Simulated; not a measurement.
Spin gap: PBE against CCSD(T) for 6 period-2 species (kcal/mol; each level at its own relaxed geometries; where no basis is named, def2-TZVP; correlated levels with the program's default frozen cores; DFT functionals carry a dispersion term only where D3 is named).

```csv
species,quantity,PBE
[BH3]+,quartet above doublet,89.3
iminoborane,triplet above singlet,93.1
CH2O,triplet above singlet,67.6
BF,triplet above singlet,74.7
[CH2F]+,triplet above singlet,86.0
[BH2]+,triplet above singlet,85.8
```

**Question.** Predict the sign and size of the difference between PBE and CCSD(T) for these rows.

**Answer.** Over these rows PBE lies above CCSD(T) in 0 and below it in 6. Mean signed difference -7.61 kcal/mol (median -7.05), mean absolute 7.61 kcal/mol. Range: -12.9 ([CH2F]+) to -3.8 (iminoborane); nearest: iminoborane. Mean absolute difference of the other levels: B3LYP (VWN5) 4.38, PBE0 7.07. Closest to frozen-core CCSD(T)/def2-TZVP on these rows: B3LYP (VWN5) (levels within 20 % of the best count alike).

```csv
species,quantity,PBE,B3LYP (VWN5),PBE0,CCSD(T),PBE − CCSD(T)
[CH2F]+,triplet above singlet,86.0,91.9,89.7,98.9,-12.9
[BH2]+,triplet above singlet,85.8,92.6,88.1,96.1,-10.3
BF,triplet above singlet,74.7,78.8,73.8,83.1,-8.4
CH2O,triplet above singlet,67.6,67.6,66.0,73.3,-5.7
[BH3]+,quartet above doublet,89.3,96.9,90.9,93.8,-4.5
iminoborane,triplet above singlet,93.1,94.2,91.1,96.9,-3.8
```

Energies are electronic, between relaxed structures, without zero-point terms. CCSD(T) is a level with limits of its own, so these are differences from it and not errors. How the rows were picked: each rests on the lowest structure that CCSD(T) found for a species, and only if it has the bonds drawn (isomer and cluster sets apart). 12 such values of this class stand on points that pass the checks (modes over 15 cm⁻¹, clear bonding, no singlet with degenerate open orbitals and, where defined, T1 under 0.022 for singlets or 0.03 for open shells and <S²> within 0.1 of the pure value); d metals and atoms beyond krypton are not taken. For 7 of them PBE reaches like points (same bonds, angles within 12°, torsions within 30°, angle sums at three-coordinate atoms within 8°; open shells and d metals also within 0.045 Å and 12 % in the top mode, and no diatomic both longer by over 0.015 Å and stiffer by over 3 % at one level) that pass too; the other 5 are left out, so the spread may be understated. These 6, one a species, are a random draw from those not tabulated elsewhere. Differences are taken before rounding.
